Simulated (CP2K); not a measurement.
# C4H6S (SMILES C1=CSCC1): Pade/SZV-MOLOPT-SR-GTH (core potential), part 2 of 2

CP2K 2026.2. The steps go on from the part before.

### 3 The triplet

File molecule.xyz:

```xyz
11

C      0.280500     1.058200    -0.374100
C      1.266700     0.759000     0.465700
S      1.220700    -0.865500     1.112000
C     -0.478300    -1.076400     0.485100
C     -0.649000    -0.083500    -0.663200
H      0.197200     2.015800    -0.873100
H      2.082600     1.409500     0.751800
H     -0.623300    -2.113100     0.183800
H     -1.164400    -0.846900     1.303500
H     -0.374400    -0.543900    -1.622300
H     -1.692700     0.229900    -0.748800
```

File gas.inp:

```
&GLOBAL
 PROJECT_NAME gas
 RUN_TYPE ENERGY
 PRINT_LEVEL MEDIUM
&END GLOBAL

&FORCE_EVAL
 METHOD QUICKSTEP
 &DFT
  BASIS_SET_FILE_NAME BASIS_MOLOPT
  POTENTIAL_FILE_NAME GTH_POTENTIALS
  CHARGE 0
  MULTIPLICITY 3
  LSD T
  &QS
   METHOD GPW
   EPS_DEFAULT 1.0E-10
  &END QS
  &MGRID
   CUTOFF 400
   REL_CUTOFF 50
   NGRIDS 4
  &END MGRID
  &POISSON
   PERIODIC NONE
   POISSON_SOLVER MULTIPOLE
  &END POISSON
  &SCF
   SCF_GUESS ATOMIC
   EPS_SCF 1.0E-06
   MAX_SCF 50
   &OT ON
    MINIMIZER DIIS
    PRECONDITIONER FULL_ALL
   &END OT
   &OUTER_SCF
    EPS_SCF 1.0E-06
    MAX_SCF 8
   &END OUTER_SCF
  &END SCF
  &XC
   &XC_FUNCTIONAL PADE
   &END XC_FUNCTIONAL
  &END XC
  &PRINT
   &MOMENTS
    PERIODIC F
    REFERENCE COM
    MAX_MOMENT 1
   &END MOMENTS
   &MO_CUBES
    NLUMO 3
    NHOMO -1
    WRITE_CUBE F
   &END MO_CUBES
   &HIRSHFELD OFF
   &END HIRSHFELD
  &END PRINT
 &END DFT
 &SUBSYS
  &CELL
   ABC [angstrom] 10.8 11.1 9.9
   PERIODIC NONE
  &END CELL
  &TOPOLOGY
   COORD_FILE_NAME molecule.xyz
   COORD_FILE_FORMAT XYZ
   &CENTER_COORDINATES
   &END CENTER_COORDINATES
  &END TOPOLOGY
  &KIND C
   BASIS_SET SZV-MOLOPT-SR-GTH-q4
   POTENTIAL GTH-PADE-q4
  &END KIND
  &KIND S
   BASIS_SET SZV-MOLOPT-SR-GTH-q6
   POTENTIAL GTH-PADE-q6
  &END KIND
  &KIND H
   BASIS_SET SZV-MOLOPT-SR-GTH-q1
   POTENTIAL GTH-PADE-q1
  &END KIND
 &END SUBSYS
&END FORCE_EVAL
```

Command:

```
$ OMP_NUM_THREADS=1 cp2k.psmp -i gas.inp -o gas.out
```

Output:

```text
CP2K| version string:                                       CP2K version 2026.2
 CP2K| Input file name                                                   gas.inp

 GLOBAL| Basis set file name                                        BASIS_MOLOPT
 GLOBAL| Potential file name                                      GTH_POTENTIALS
 GLOBAL| Coordinate file name                                       molecule.xyz
 GLOBAL| Method name                                                        CP2K
 GLOBAL| Project name                                                        gas
 GLOBAL| Run type                                                         ENERGY
 GLOBAL| FFT library                                                       FFTW3
 GLOBAL| Diagonalization library                                       ScaLAPACK
 GLOBAL| Global print level                                               MEDIUM
 GLOBAL| Total number of message passing processes                             1
 GLOBAL| Number of threads for this process                                    1
 GLOBAL| CPU model name                                                  UNKNOWN

 CELL| Volume [angstrom^3]:                                          1186.812000
 CELL| Vector a [angstrom]:      10.800     0.000     0.000   |a| =    10.800000
 CELL| Vector b [angstrom]:       0.000    11.100     0.000   |b| =    11.100000
 CELL| Vector c [angstrom]:       0.000     0.000     9.900   |c| =     9.900000
 CELL| Angle (b,c), alpha [degree]:                                    90.000000
 CELL| Angle (a,c), beta  [degree]:                                    90.000000
 CELL| Angle (a,b), gamma [degree]:                                    90.000000
 CELL| Numerically orthorhombic:                                             YES
 CELL| Periodicity                                                          NONE

 GENERATE|  Preliminary Number of Bonds generated:                             0
 GENERATE|  Achieved consistency in connectivity generation.

 PW_GRID| Information for grid number                                          1
 PW_GRID| Cutoff [a.u.]                                                     25.8
 PW_GRID| spherical cutoff:                                                   NO
 PW_GRID|   Bounds   1              0      49                Points:          50
 PW_GRID|   Bounds   2              0      49                Points:          50
 PW_GRID|   Bounds   3              0      49                Points:          50
 PW_GRID| Volume element (a.u.^3)  0.6407E-01     Volume (a.u.^3)      8009.0045
 PW_GRID| Grid span                                                    HALFSPACE

 DFT| Spin unrestricted (spin-polarized) Kohn-Sham calculation               UKS
 DFT| Multiplicity                                                             3
 DFT| Number of spin states                                                    2
 DFT| Charge                                                                   0
 DFT| Self-interaction correction (SIC)                                       NO
 DFT| Cutoffs: density                                              1.000000E-10
 DFT|          gradient                                             1.000000E-10
 DFT|          tau                                                  1.000000E-10
 DFT|          cutoff_smoothing_range                               0.000000E+00
 DFT| XC density smoothing                                                  NONE
 DFT| XC derivatives                                                          PW

 FUNCTIONAL| PADE:

 QS| Method:                                                                 GPW
 QS| Density plane wave grid type                        NON-SPHERICAL FULLSPACE
 QS| Number of grid levels:                                                    4
 QS| Density cutoff [a.u.]:                                                200.0
 QS| Multi grid cutoff [a.u.]: 1) grid level                               200.0
 QS|                           2) grid level                                66.7
 QS|                           3) grid level                                22.2
 QS|                           4) grid level                                 7.4
 QS| Grid level progression factor:                                          3.0
 QS| Relative density cutoff [a.u.]:                                        25.0
 QS| Interaction thresholds: eps_pgf_orb:                                1.0E-05
 QS|                         eps_filter_matrix:                          0.0E+00
 QS|                         eps_core_charge:                            1.0E-12
 QS|                         eps_rho_gspace:                             1.0E-10
 QS|                         eps_rho_rspace:                             1.0E-10
 QS|                         eps_gvg_rspace:                             1.0E-05
 QS|                         eps_ppl:                                    1.0E-02
 QS|                         eps_ppnl:                                   1.0E-07

 ATOMIC KIND INFORMATION

  1. Atomic kind: C                                     Number of atoms:       4

     Orbital Basis Set                                      SZV-MOLOPT-SR-GTH-q4

       Number of orbital shell sets:                                           1
       Number of orbital shells:                                               2
       Number of primitive Cartesian functions:                                5
[... 155 lines left out ...]
  Step     Update method      Time    Convergence         Total energy    Change
[... 1 line left out ...]
  Decoupling Energy:                                               0.0009368658
[... 1 line left out ...]
  Decoupling Energy:                                               0.0027019571
[... 1 line left out ...]
  Decoupling Energy:                                               0.0004009962
[... 1 line left out ...]
  Decoupling Energy:                                               0.0001007359
[... 1 line left out ...]
  Decoupling Energy:                                               0.0000109487
[... 1 line left out ...]
  Decoupling Energy:                                               0.0000491934
[... 1 line left out ...]
  Decoupling Energy:                                               0.0000521199
[... 1 line left out ...]
  Decoupling Energy:                                               0.0000760409
[... 1 line left out ...]
  Decoupling Energy:                                               0.0000986601
[... 1 line left out ...]
  Decoupling Energy:                                               0.0000888143
[... 1 line left out ...]
  Decoupling Energy:                                               0.0000984429
[... 1 line left out ...]
  Decoupling Energy:                                               0.0001190998
[... 1 line left out ...]
  Decoupling Energy:                                               0.0001160859
[... 1 line left out ...]
  Decoupling Energy:                                               0.0001114518
[... 1 line left out ...]
  Decoupling Energy:                                               0.0001234230
[... 1 line left out ...]
  Decoupling Energy:                                               0.0001187214
[... 1 line left out ...]
  Decoupling Energy:                                               0.0001270805
[... 1 line left out ...]
  Decoupling Energy:                                               0.0001286453
[... 1 line left out ...]
  Decoupling Energy:                                               0.0001294939
[... 1 line left out ...]
  Decoupling Energy:                                               0.0001293409
[... 1 line left out ...]
  Decoupling Energy:                                               0.0001303239
[... 1 line left out ...]
  Decoupling Energy:                                               0.0001300859
[... 1 line left out ...]
  Decoupling Energy:                                               0.0001300715
[... 1 line left out ...]
  Decoupling Energy:                                               0.0001300415
[... 1 line left out ...]
  Decoupling Energy:                                               0.0001298610
[... 1 line left out ...]
  Decoupling Energy:                                               0.0001298276
[... 1 line left out ...]
  Decoupling Energy:                                               0.0001297697
[... 1 line left out ...]
  Decoupling Energy:                                               0.0001297825
[... 1 line left out ...]
  Decoupling Energy:                                               0.0001297794
[... 1 line left out ...]
  Decoupling Energy:                                               0.0001297903
[... 1 line left out ...]
  Decoupling Energy:                                               0.0001298211
[... 1 line left out ...]
  Decoupling Energy:                                               0.0001298710
[... 1 line left out ...]
  Decoupling Energy:                                               0.0001298759
[... 1 line left out ...]
  Decoupling Energy:                                               0.0001299046
[... 1 line left out ...]
  Decoupling Energy:                                               0.0001299142
[... 1 line left out ...]
  Decoupling Energy:                                               0.0001299156
[... 1 line left out ...]
  Decoupling Energy:                                               0.0001299183
[... 1 line left out ...]
  Decoupling Energy:                                               0.0001299206
[... 1 line left out ...]
  Decoupling Energy:                                               0.0001299159
[... 1 line left out ...]
  Decoupling Energy:                                               0.0001299126
[... 1 line left out ...]
  Decoupling Energy:                                               0.0001299147
    41 OT DIIS     0.15E+00    1.2     0.00000150       -36.0864668667 -3.77E-10
  Decoupling Energy:                                               0.0001299105
    42 OT DIIS     0.15E+00    1.2     0.00000124       -36.0864668670 -2.74E-10
  Decoupling Energy:                                               0.0001299113
    43 OT DIIS     0.15E+00    1.2     0.00000103       -36.0864668672 -2.14E-10
  Decoupling Energy:                                               0.0001299119
    44 OT DIIS     0.15E+00    1.2     0.00000090       -36.0864668674 -1.59E-10

  *** SCF run converged in    44 steps ***

  Electronic density on regular grids:        -27.9999999997        0.0000000003
  Core density on regular grids:               27.9999999975       -0.0000000025
  Total charge density on r-space grids:       -0.0000000022
  Total charge density g-space grids:          -0.0000000022

  Overlap energy of the core charge distribution:               0.00000591335950
  Self energy of the core charge distribution:                -84.39839132325886
  Core Hamiltonian energy:                                     26.70601645297041
  Hartree energy:                                              33.08463293184916
  Exchange-correlation energy:                                -11.47873084229377

  Total energy:                                               -36.08646686737356

  outer SCF iter =    1 RMS gradient =   0.90E-06 energy =        -36.0864668674
  outer SCF loop converged in   1 iterations or   44 steps

  Integrated spin density:                                          2.0000000000
  Integrated absolute spin density:                                 2.1041052805
  Ideal and single determinant S**2 :                    2.000000       2.002693

 !-----------------------------------------------------------------------------!
                     Mulliken Population Analysis

 #  Atom  Element  Kind  Atomic population (alpha,beta) Net charge  Spin moment
       1     C        1         2.509799     1.649732    -0.159531     0.860066
       2     C        1         2.504474     1.815381    -0.319855     0.689093
       3     S        2         3.052000     2.587595     0.360405     0.464406
[... 7 lines of this table left out ...]
      11     H        3         0.446463     0.431738     0.121799     0.014725
 # Total charge and spin       15.000000    13.000000     0.000000     2.000000

 !-----------------------------------------------------------------------------!

 ELECTRIC/MAGNETIC MOMENTS
  Reference Point [Bohr]             10.77044969     10.14770471     10.39244001
  Charges
    Electronic=    -28.00000000    Core=    28.00000000    Total=     0.00000000
  Dipoles are based on the traditional operator.
  Dipole moment [Debye]
    X= -0.5335117E+00 Y= -0.1797013E+01 Z=  0.5347779E+00  Total=      1.9493273

  Eigenvalues of the occupied subspace spin            1
 ---------------------------------------------
      -0.74700314     -0.61839768     -0.61325269     -0.49031983
      -0.43166445     -0.40354066     -0.39376949     -0.31114130
      -0.29649904     -0.29148396     -0.26934151     -0.22748979
      -0.21346594     -0.12034863      0.07663317
 Fermi Energy [eV] :    2.085295

  Eigenvalues of the occupied subspace spin            2
 ---------------------------------------------
      -0.73323590     -0.60621772     -0.59127124     -0.47698722
      -0.41357617     -0.39817358     -0.38357124     -0.30329726
      -0.28757192     -0.27668875     -0.25838806     -0.20575722
      -0.17543412
 Fermi Energy [eV] :   -4.773805

  Using OT eigensolver for additional unoccupied orbitals spin            1
  Lowest Eigenvalues of the unoccupied subspace spin            1
 -----------------------------------------------------
 OT| Eigensolver reached convergence in 51 iterations
       0.13879511      0.22919437      0.36822590

  Using OT eigensolver for additional unoccupied orbitals spin            2
  Lowest Eigenvalues of the unoccupied subspace spin            2
 -----------------------------------------------------
 OT| Eigensolver reached convergence in 57 iterations
      -0.06822803      0.14339132      0.16419987

 HOMO - LUMO gap [eV] :    1.691512
 HOMO - LUMO gap [eV] :    2.917226

 ENERGY| Total FORCE_EVAL ( QS ) energy [hartree]            -36.086466867373559

 MEMORY| Estimated peak process memory [MiB]                                 871

 -------------------------------------------------------------------------------
 ----                             MULTIGRID INFO                            ----
 -------------------------------------------------------------------------------
 count for grid        1:           1542          cutoff [a.u.]          200.00
 count for grid        2:           1196          cutoff [a.u.]           66.67
 count for grid        3:            616          cutoff [a.u.]           22.22
 count for grid        4:            190          cutoff [a.u.]            7.41
 total gridlevel count  :           3544

 -------------------------------------------------------------------------------
 -                                                                             -
 -                                T I M I N G                                  -
 -                                                                             -
 -------------------------------------------------------------------------------
 SUBROUTINE                       CALLS  ASD         SELF TIME        TOTAL TIME
                                MAXIMUM       AVERAGE  MAXIMUM  AVERAGE  MAXIMUM
 CP2K                                 1  1.0    0.126    0.126   56.865   56.865
 qs_energies                          1  2.0    0.000    0.000   56.278   56.278
 scf_env_do_scf                       1  3.0    0.000    0.000   55.036   55.036
 scf_env_do_scf_inner_loop           44  4.0    0.004    0.004   54.155   54.155
 qs_ks_update_qs_env                 45  5.0    0.000    0.000   33.137   33.137
 rebuild_ks_matrix                   44  6.0    0.000    0.000   33.133   33.133
 qs_ks_build_kohn_sham_matrix        44  7.0    0.006    0.006   33.132   33.132
 fft_wrap_pw1pw2                    847  9.3    0.014    0.014   32.983   32.983
 fft_wrap_pw1pw2_200                313 10.0    3.896    3.896   30.597   30.597
 qs_rho_update_rho_low               45  5.0    0.000    0.000   21.772   21.772
 calculate_rho_elec                  90  6.0    0.615    0.615   21.771   21.771
 density_rs2pw                       90  7.0    0.005    0.005   19.008   19.008
 fft3d_s                            848 11.3   16.077   16.077   16.087   16.087
 sum_up_and_integrate                44  8.0    0.001    0.001   15.340   15.340
 integrate_v_rspace                  88  9.0    0.004    0.004   15.151   15.151
 -------------------------------------------------------------------------------

 -------------------------------------------------------------------------------
```

Wall time 57 s (1 thread of Arm Neoverse V1, shared host); peak memory 0.88 GiB.

### 4 Outcome

This closing draws on all 2 parts.

Level: Pade/SZV-MOLOPT-SR-GTH (core potential).

| quantity | value |
| --- | --- |
| singlet: total energy | -36.24502 Eh |
| singlet: dipole moment | 0.73 D |
| singlet: HOMO energy | -2.23 eV |
| singlet: LUMO energy | 2.10 eV |
| singlet: HOMO–LUMO gap | 4.33 eV |
| triplet: total energy | -36.08647 Eh |
| triplet: dipole moment | 1.95 D |
| triplet: ⟨S²⟩ | 2.003 |
| vertical energy of the triplet above the singlet | 4.315 eV |

In words: At this shape the triplet lies 4.31 eV (416 kJ/mol) above the singlet. In a minimal basis such a difference can be off by several eV, whatever the method.
